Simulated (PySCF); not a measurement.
Ligands exchanged one at a time, B Cl-CH3. Isolated molecules, 0 K electronic values unless said otherwise. Strings in code marks are SMILES.

The S1 excitation (TDA) from two functionals at the same geometries (PBE0-D4/def2-TZVP), both in PySCF: PBE-D3(BJ)/def2-TZVP and PBE0-D4/def2-TZVP. Excitations are Tamm–Dancoff values on a coarser integration grid. The basis has no diffuse functions, so Rydberg states are missing or too high.

| species | PBE0-D4/def2-TZVP (eV) |
|---|---|
| 0 of 3 Cl replaced by CH3 (`ClB(Cl)Cl`) | 5.72 |
| 1 of 3 Cl replaced by CH3 | 6.03 |
| 2 of 3 Cl replaced by CH3 (`B(C)(C)Cl`) | 5.84 |
| 3 of 3 Cl replaced by CH3 (`CB(C)C`) | 6.53 |

Q: What does PBE-D3(BJ)/def2-TZVP give for each?

A: 
- 0 of 3 Cl replaced by CH3 (`ClB(Cl)Cl`): 5.12
- 1 of 3 Cl replaced by CH3: 5.41
- 2 of 3 Cl replaced by CH3 (`B(C)(C)Cl`): 5.33
- 3 of 3 Cl replaced by CH3 (`CB(C)C`): 6.12
Over these rows, drawn at random from the members with no instability flagged (it was tested for open shells, ions and some series alone), PBE minus PBE0-D4: mean -0.54 eV, from -0.62 eV to -0.41 eV.
